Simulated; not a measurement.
## fcc Co (high-temperature phase)

All values below come from r²SCAN (PAW).

Run with plane-wave cutoff 500 eV, 36×36×36 k mesh, Fermi–Dirac smearing 0.1 eV, spin-polarised with parallel moments, scalar-relativistic PAW data made under PBE.

Cell: relaxed at this level.

- equilibrium volume per atom: 10.84 Å³/atom
- lattice parameter a: 3.513 Å
- band gap: none

Note: the magnetic order was assumed, not searched for or taken from measurement; a magnet's gap depends somewhat on the PAW data.

It cost roughly 6 core-minutes of CPU time.

The program is an electronic-structure code.
